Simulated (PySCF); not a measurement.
C$_{4}$H$_{9}$NO: calculation and literature

Numbering as in the mapped SMILES `[CH3:1][CH2:2][NH:3][C:4]([CH3:5])=[O:6]` (H(Xn): hydrogen on atom n).

Fast rotation and ring inversion assumed for equivalent nuclei, in vacuum, one conformer, relativity neglected. GFN2-xTB geometry; PBE0/pcSseg-1 with gauge-including orbitals; PySCF 2.14.

Reference values: measured (solution, not stated per compound (mostly CDCl3 or CCl4); Pretsch, Buehlmann, Badertscher, Structure Determination of Organic Compounds, 4th ed. (2009)).
```
atoms  quantity  reference  computed  computed, scaled
   C2     δ 13C       34.4      35.6              32.5
   C1     δ 13C       14.6      19.1              16.5
H(C2)      δ 1H       3.26      3.56              3.45
H(C1)      δ 1H       1.14      1.04              1.07
```

Computed shifts are σ(ref) − σ with the named reference compound (TMS for H and C) calculated as an isolated molecule at the same level. The measured values may be among those fitted. Empirical linear scaling, fitted to shifts measured mostly in CDCl3 for H and C (δ vs TMS): 13C (scatter 2.1 ppm rms, 2.3 ppm with the 13 outliers that the fit left out); 1H (scatter 0.17 ppm rms, 0.18 ppm with the 4 outliers that the fit left out). A few per cent of atoms miss by over 2 rms, more outside the fitted compound classes. H not on carbon is unscaled (vs computed TMS).

Task: How far are the unscaled 13C shifts from the references?

Result: Mean signed difference +2.85 ppm, mean absolute 2.85 ppm over 2 comparisons; the largest is +4.5 ppm at C1 (methyl carbon).

Task: How far are the unscaled 1H shifts from the references?

Result: Mean signed difference +0.10 ppm, mean absolute 0.20 ppm over 2 comparisons; the largest is +0.30 ppm at H(C2) (hydrogen on an sp3 CH2 bonded to N).

The protons averaged at δ 3.56 differ by 1.8 ppm in this conformer, so that average is uncertain.

Timing: the PBE0/pcSseg-1 NMR shielding run behind this (15 atoms in its input) took 14 s of wall time on one thread (processor not recorded).
